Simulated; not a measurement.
`C=CC(=C)N` + NH₃ → `C=C(N)N` + `C=C`  (substitution at a C–C bond)

Calculated with an electronic-structure code (gas phase, PBE0-D4/def2-TZVP geometries, no zero-point term in ΔE). CBS: MP2 limit from def2 TZ/QZ plus the TZ coupled-cluster correction, frozen cores. This one scheme is used for every species. DFT in def2-TZVPP. B3LYP here is the variant with VWN-RPA as its local correlation; programs differ in this. HSE06 is defined as in plane-wave codes. Each species was taken in one conformer, which may not be the lowest.

```tsv
level	ΔE (kJ/mol)	difference from CCSD(T)/CBS
LDA (SPW92)	27.0	-4.0
HSE06-D4	26.9	-4.1
ωB97M-V	22.5	-8.5
PBE-QIDH	26.7	-4.3
PBE0	23.8	-7.2
B3LYP	22.1	-8.9
MP2/def2-TZVPP	34.0	3.0
SCS-MP2/def2-TZVPP	30.1	-0.9
CCSD(T)/def2-TZVPP	29.9	-1.1
MP2/def2-QZVPP	34.7	3.7
CCSD(T)/CBS	31.0	0
```

Task: What do rigid-rotor, harmonic-oscillator terms from PBE0-D4/def2-TZVP frequencies (298.15 K, 1 bar) make of the CCSD(T)/CBS value? (An estimate is asked.)

Result: Computed: ΔZPE = +1.8 kJ/mol, ΔH = +30.9 kJ/mol, ΔS = -3 J/(mol·K), ΔG = +31.6 kJ/mol.

Largest T1 diagnostic among the species: 0.012.

At CCSD(T), def2-SVP lies −11.2 kJ/mol from the extrapolated value and def2-TZVPP −1.1 kJ/mol. Leaving LDA and LC-ωPBE aside and taking each functional with its dispersion term where it has one, the values, not all of them listed here, spread over 10.3 kJ/mol, from ωB97X-V to revPBE-D4.

CCSD(T)/CBS has its own doubt, a few kJ/mol and more with outer-core shells, so smaller differences from it don't rank the levels.

Wall times of runs on species here (4 to 12 atoms): revPBE-D4/def2-TZVPP single point (4 runs), 0.45 to 1.7 s each; CCSD(T)/def2-SVP single point (4 runs), 0.35 to 3.5 s each; PBE0-D4/def2-TZVP relaxation (4 runs), 2.4 to 16 s each; PBE0-D4/def2-TZVP vibrational analysis (4 runs), 7.5 to 99 s each. They ran on 2 to 4 threads of AMD EPYC 7R13 or Intel Xeon 6975P-C (where recorded). Some hosts were shared with other jobs. The program was a development build.
